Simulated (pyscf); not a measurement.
## Four-centre exchange: H₃C–CH₂–N(CH₂–CH₃)–Ti(NH₂)(NH₂)–N(CH₂–CH₃)–CH₂–CH₃ + ammonia (NH₃) → H₃C–CH₂–N(CH₂–CH₃)–Ti(NH₂)(NH₂)–NH₂ + H₃C–CH₂–NH–CH₂–CH₃

Gas phase, singlet surface, charge 0. Bonds broken: Ti1–N2, N38–H39. Bonds formed: Ti1–N38, N2–H39. PySCF, gas phase, ωB97X-D3(BJ)/def2-SVP geometries.

Transition state (Å):

```xyz
41

Ti     1.2690     0.2808     0.1304
N     -0.5119    -0.6241     0.8792
C     -0.7542    -2.0026     0.4509
C     -1.3977    -2.8760     1.5299
C     -1.7053     0.2119     0.9844
C     -1.4846     1.3982     1.9189
N      0.6593     0.8802    -1.5576
C      0.3288    -0.2412    -2.4263
C     -1.1204    -0.2837    -2.9130
C      0.5129     2.1977    -2.1484
C     -0.7225     2.9555    -1.6601
N      1.7843     2.0271     0.6716
N      2.5733    -1.0307    -0.2957
H      0.2196    -2.4398     0.1746
H     -1.3767    -2.0164    -0.4639
H     -2.3861    -2.4966     1.8331
H     -0.7587    -2.9098     2.4268
H     -1.5348    -3.9070     1.1657
H     -2.0008     0.5798    -0.0160
H     -2.5560    -0.3848     1.3615
H     -2.3615     2.0642     1.9128
H     -0.5999     1.9808     1.6153
H     -1.3206     1.0548     2.9531
H      1.0080    -0.2472    -3.3045
H      0.5448    -1.1808    -1.8862
H     -1.8177    -0.3033    -2.0623
H     -1.3637     0.5940    -3.5321
H     -1.2954    -1.1827    -3.5260
H      0.4861     2.1104    -3.2510
H      1.4138     2.7984    -1.9269
H     -0.7806     3.9563    -2.1194
H     -0.6825     3.0771    -0.5670
H     -1.6466     2.4098    -1.9049
H      2.2961     2.2011     1.5306
H      1.8285     2.8397     0.0624
H      3.3187    -1.2684     0.3539
H      2.8605    -1.2658    -1.2435
N      1.5090    -0.2359     2.2619
H      0.2737    -0.5761     1.8496
H      1.5633     0.4745     2.9901
H      2.1210    -1.0065     2.5281
```

One imaginary mode, 1243i cm⁻¹; descent along it reached the two sides named, in the forms told below.

```tsv
bond	change	reactant side (Å)	saddle	product side
Ti1–N2	breaks	1.896	2.133	2.452
N38–H39	breaks	1.019	1.346	3.0
Ti1–N38	forms	2.357	2.206	1.927
N2–H39	forms	3.0	1.249	1.023
```

Electronic energies relative to the separated reactants (kcal/mol):

| level | barrier | reaction energy | reverse barrier |
|---|---|---|---|
| ωB97X-D3(BJ)/def2-TZVP | 9.1 | +2.2 | 6.9 |
| PBE/def2-TZVP | 12.1 | -3.2 | 15.3 |
| r²SCAN/def2-TZVP | 9.2 | -1.4 | 10.6 |
| B3LYP-D3(BJ)/def2-TZVP | 10.0 | +1.9 | 8.1 |
| PBE0-D3(BJ)/def2-TZVP | 8.5 | +1.0 | 7.6 |
| M06-2X/def2-TZVP | 6.6 | -0.3 | 6.9 |
| ωB97M-D3(BJ)/def2-TZVP | 9.3 | +0.2 | 9.1 |
| HF/def2-TZVP | 25.7 | -8.6 | 34.3 |

With ωB97M-D3(BJ)/def2-TZVP energies and thermal terms (ideal gas, 1 atm, RRHO with modes under 100 cm⁻¹ raised to 100, one conformer, R ln 2 for chiral ones without a mode under 150 cm⁻¹), in kcal/mol:

```csv
T (K),ΔH‡,ΔG‡,ΔH,ΔG
298,8.0,20.3,0.0,-2.7
600,8.3,32.7,-0.1,-5.3
900,9.0,44.8,-0.1,-7.9
1200,9.9,56.6,0.0,-10.5
```

On the reactant side the descent ends in an adduct with a N–Ti contact, 11.9 kcal/mol under the separated species and 21.0 kcal/mol under the saddle at ωB97X-D3(BJ)/def2-TZVP. On the product side the descent ends in an adduct with a N–Ti contact (not fully relaxed), 9.0 kcal/mol under the separated species and 15.9 kcal/mol under the saddle at ωB97X-D3(BJ)/def2-TZVP. What is counted as formed (N–Ti) is already present as a longer contact in the reactant adduct; forming that adduct is a step of its own. What is counted as broken (N–Ti) persists as a longer contact in the product adduct; parting that adduct is a step of its own. H₃C–CH₂–NH–CH₂–CH₃ lies 6.7 kcal/mol over its isomer H₃C–CH(CH₃)–CH₂–NH₂ (electronic energy, ωB97M-D3(BJ)/def2-TZVP). One saddle was located; it need not be the lowest between these sides.
